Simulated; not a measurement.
Reactions of `NC#CF`.

Gas-phase electronic energies from the program, PBE0-D4/def2-TZVP geometries. CCSD(T)/CBS is the MP2 limit (def2-TZVPP, def2-QZVPP) plus CCSD(T) − MP2 in def2-TZVPP, frozen cores. This one scheme is used for every species, atoms too. DFT in def2-TZVPP. No spin–orbit coupling; open shells (•) take unrestricted orbitals. Spin–orbit coupling would lower the free atoms: a little for C, F. Each species was taken in one conformer, which may not be the lowest.

| reaction | CCSD(T)/CBS(def2) (kJ/mol) |
| --- | --- |
| `NC#CF` → `N#CCF` | ? |
| `NC#CF` + NH₃ → `NC#CN` + H–F | -91 |
| `NC#CF` → 2 C• + F• + 2 H• + N• | 2349 |
| `NC#CF` + H₂S → `FC#CS` + NH₃ | ? |
| `NC#CF` → `N=C=CF` | -87 |
| `NC#CF` → `FC1C=N1` | ? |
| `NC#CF` + H₂ → `C#CN` + H–F | -182 |
| `NC#CF` → `FC1=CN1` | 101 |
| `NC#CF` + H₂ → `C#CF` + NH₃ | -98 |

Q: Fill in the missing values. (Best estimate.)

A: The calculation gave: `NC#CF` → `N#CCF`: -213.6 kJ/mol; `NC#CF` + H₂S → `FC#CS` + NH₃: -27.4 kJ/mol; `NC#CF` → `FC1C=N1`: -76.0 kJ/mol.

Largest T1 diagnostic: 0.014, for `N=C=CF`.

Wall times of runs on species here (2 to 8 atoms): PBE0-D4/def2-TZVPP single point (13 runs), 0.05 to 6.5 s each; PBE0-D4/def2-TZVP vibrational analysis (13 runs), 0.15 to 62 s each. They ran on 2 threads of various AMD EPYC, Arm Neoverse and Intel Xeon processors (where recorded). Some hosts were shared, and the program was a development build.
